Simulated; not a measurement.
Species: HO, SMILES `[OH]` (charge 0, multiplicity 2).

Give a relaxed geometry from r2SCAN-D4/def2-SVP.

The end point of this relaxation (the atoms follow the SMILES, hydrogen last).
Bonds (Å): O1–H2 0.978.
